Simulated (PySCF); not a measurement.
Compound: C₃H₆ClFO.
InChI=1S/C3H6ClFO/c1-6-2-3(4)5/h3H,2H2,1H3/t3-/m1/s1

Level of theory: PySCF, TDDFT CAM-B3LYP/def2-SVPD, vertical, gas phase, core orbitals frozen in the response. Geometry: GFN2-xTB, one conformer, isolated molecule. Torsions of this conformer, `[CH3:1][O:2][CH2:3][C@@H:4]([F:5])[Cl:6]`: C1–O2–C3–C4 -177°, O2–C3–C4–F5 77°.

Computed singlets with f of 0.002 or more:

| state | λ (nm) | f |
| --- | --- | --- |
| S1 | 167.4 | 0.017 |
| S3 | 157.6 | 0.0037 |
| S4 | 152.1 | 0.014 |
| S5 | 145.1 | 0.010 |
| S6 | 143.8 | 0.016 |
| S7 | 141.3 | 0.041 |
| S8 | 139.3 | 0.019 |

Q: Turn these into Einstein A coefficients, radiative lifetimes, transition dipoles and integrated cross-sections.

A: Relations used (vacuum, state to state): A = 0.6670 f ν̃² s⁻¹ (ν̃ in cm⁻¹); τ = 1/A; f = (2/3) ΔE |μ|² in atomic units; ∫σ dE = 109.76 f Mb·eV.

```
state  A (s⁻¹)       τ  |μ| (D)  ∫σ dE (Mb·eV)
   S1  4.1×10⁷   24 ns     0.79            1.9
   S3  9.9×10⁶  100 ns     0.35           0.41
   S4  4.0×10⁷   25 ns     0.67            1.5
   S5  3.3×10⁷   30 ns     0.56            1.1
   S6  5.2×10⁷   19 ns     0.70            1.8
   S7  1.4×10⁸  7.3 ns     1.11            4.5
   S8  6.5×10⁷   15 ns     0.75            2.1
```

Leading configurations: S1 H→L (88%); S3 H-2→L+1 (36%); S4 H→L+1 (51%); S5 H→L+2 (66%); S6 H→L+3 (81%); S7 H-1→L+2 (66%); S8 H→L+5 (36%) (H = HOMO, L = LUMO).

Only emission to the ground state at the vertical energy is counted.

Q: How much energy does a mole of photons resonant with S7 carry?

A: 8.775 eV × 96.485 = 847 kJ/mol (202 kcal/mol).

Q: What is the integrated cross-section of all computed states together?

A: Σf = 0.123 over S1 to S8, so 109.76 × Σf ≈ 13.4 Mb·eV.

Q: Which computed singlets stay under f = 0.002?

A: S2 (7.57 eV, f 0.0014).

Run time: the TDDFT CAM-B3LYP/def2-SVPD run behind this (12 atoms in its input) needed 32 s of wall time on one thread (processor not recorded).
